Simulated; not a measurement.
**HAlC, triplet in 6-31G: errors against full CI**

Geometry: a point of a bend scan, not a stationary point.

| atom | x (Å) | y (Å) | z (Å) |
| --- | --- | --- | --- |
| Al | -0.4962 | 0.0000 | 0.3167 |
| C | 1.0481 | 0.0000 | -0.8177 |
| H | 0.7940 | 0.0000 | 1.2645 |

Basis 6-31G. Only valence electrons are correlated (noble-gas cores frozen), which leaves 8 electrons in 18 orbitals. R marks a restricted (for open shells ROHF) determinant, U an unrestricted one. Active spaces: pair = (4e, 4o) about the gap; valence = (8e, 9o) chosen from the atoms' valence shells.

Full CI is exact within this basis and frozen core; it isn't the basis-set limit. The frozen core follows each run's orbitals, which can shift R against U totals by a few meV.

Coupled cluster chose its determinant by trial CCSD, here up to 0.63 eV above the lowest Hartree–Fock solution of its kind. For open shells CISD is restricted-active-space CI with the open shells as a complete middle space.

The UHF ⟨S²⟩ is 2.791, the ⟨S²⟩ of the determinant under UCCSD is 2.081 and the T1 diagnostic (RCCSD) is 0.0850. The largest doubles amplitude (RCCSD) is 0.173 and the T1 diagnostic (UCCSD) is 0.0910.

```json
{"level": "RMP2", "E − E(RHF) (eV)": "-2.4027"}
{"level": "RCCSD", "E − E(RHF) (eV)": "-3.4774"}
{"level": "UCCSD", "E − E(RHF) (eV)": "-3.4752"}
{"level": "RCCSD(T)", "E − E(RHF) (eV)": "-3.6790"}
{"level": "UCCSD(T)", "E − E(RHF) (eV)": "-3.6724"}
```

Q: Estimate how far full CI in 6-31G lies from RCCSD(T). The table doesn't fix it; the size of (T) and the diagnostics are the guide.

A: Full CI in 6-31G lies 54 meV below RCCSD(T), which is 27 % of the (T) step (-202 meV). T1 is raised, a doubles amplitude is large, and the rest is a large part of (T). The miss exceeds 1 kcal/mol.

The other levels:

```csv
level,E − E(full CI) (meV),share of correlation (%),wall time
CISD,493,86.81,0.36 s
BCCD(T)*,86,97.69,1.1 s
RCCSDT,19,99.49,–
UCCSDT,19,99.49,–
RCCSDT(Q),3,99.91,2.7 s
UCCSDT(Q),-3,100.07,2.8 s
RCCSDTQ,2,99.96,22 s
UCCSDTQ,1,99.97,22 s
CASSCF (pair space),2735,26.75,–
NEVPT2 (pair space),979,73.78,0.3 s
MRCISD (pair space),370,90.09,–
MRCISD+Q (pair space),155,95.84,0.45 s
CASSCF (valence space),1014,72.83,–
NEVPT2 (valence space),277,92.57,1.5 s
MRCISD (valence space),43,98.86,–
MRCISD+Q (valence space),18,99.52,2.3 s
```

An asterisk marks runs whose energy the program itself flagged as in doubt.

The correlation energy at full CI, counted from RHF, is -3.733 eV. That run took 21 s on 1 thread of AMD EPYC 9R45, shared host over 4,681,152 determinants.

Run but not shown, since their state or frozen core can't be matched to the reference's or they repeat it: UHF, UMP2.

Times hold each run's SCF and search for its determinant on a shared host, so for small cases they say little of a method's own cost; they ran on 1 thread of AMD EPYC 9R45.

The full-CI state has the irrep A'' of Cs, in the program's axes.

Natural occupations of full CI about the gap: 1.967 1.916 1.788 1.009 0.978 0.196 0.047 0.039 0.026 0.010; effectively unpaired electrons, Σ n²(2−n)², 2.32.
